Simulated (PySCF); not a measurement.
Compound: C₄H₅F.
Atom-mapped SMILES: `[CH2:1]=[C:2]=[CH:3][CH2:4][F:5]` (hydrogens: H6, H7 on C1; H8 on C3; H9, H10 on C4)

Level: PBE0/def2-SVPD in PySCF, non-relativistic, on one gas-phase PBE0-D3(BJ)/def2-SVP geometry that isn't relaxed in the solvent. The solvent is an IEF-PCM continuum (Bondi radii, 1.10 Å for H, scaled by 1.2). Only the electrostatic response of the medium enters.

Gas phase at PBE0/def2-SVPD: HOMO -7.85 eV, LUMO -0.12 eV, dipole 1.95 D.

Question: What does the continuum do to the energy, the frontier levels and the dipole at PBE0/def2-SVPD in cyclohexane and acetonitrile?

Answer: 
| solvent | ε | E(solvent) − E(gas) (kcal/mol) | polarisation term (kcal/mol) | distortion of the solute (kcal/mol) | HOMO (eV) | LUMO (eV) | dipole (D) |
| --- | --- | --- | --- | --- | --- | --- | --- |
| cyclohexane | 2.017 | -1.45 | -1.52 | 0.07 | -7.79 | -0.05 | 2.14 |
| acetonitrile | 35.69 | -3.56 | -4.03 | 0.47 | -7.75 | -0.01 | 2.41 |

The polarisation term is half the interaction of the solute with the surface charges that it induces; the rest is the cost of distorting the solute's density. The sum is the electrostatic part of solvation alone. From cyclohexane to acetonitrile the lowering changes by a factor 2.46, Onsager's factor (ε − 1)/(2ε + 1) by 2.37 and ε itself by 17.7.

Question: Which radius a makes the point-dipole formula ΔE = −[(ε − 1)/(2ε + 1)]·μ²/a³ give the value in acetonitrile, with the gas-phase dipole?

Answer: μ = 0.768 au and |ΔE| = 0.00567 Eh give a = 1.95 Å; the farthest nucleus lies 2.83 Å from the centroid of the nuclei, so such a sphere wouldn't even hold the nuclei. The formula assumes a rigid point dipole at the centre of a sphere.

Question: How does the static polarisability (PBE0/def2-SVPD, frozen core, with the continuum's full static response) change?

Answer: 
```csv
medium,isotropic (au),principal values (au),⟨r²⟩ of the electrons (bohr²)
gas,53.6,"39.2, 40.8, 80.9",538.4
cyclohexane,60.1,"43.1, 45.1, 92.0",538.2
acetonitrile,71.4,"51.3, 53.6, 109.2",537.8
```

The isotropic value in acetonitrile is 1.33 times the gas-phase one; no cavity-field correction is applied. ⟨r²⟩ is taken about the centre of nuclear charge.

Conformer computed: `[CH2:1]=[C:2]=[CH:3][CH2:4][F:5]`: C2–C3–C4–F5 125°.

Time and hardware: 3 timed runs behind this (TDDFT PBE0/def2-SVPD; inputs of 10 atoms) took 14 to 18 s of wall time each, on one thread (processor not recorded).
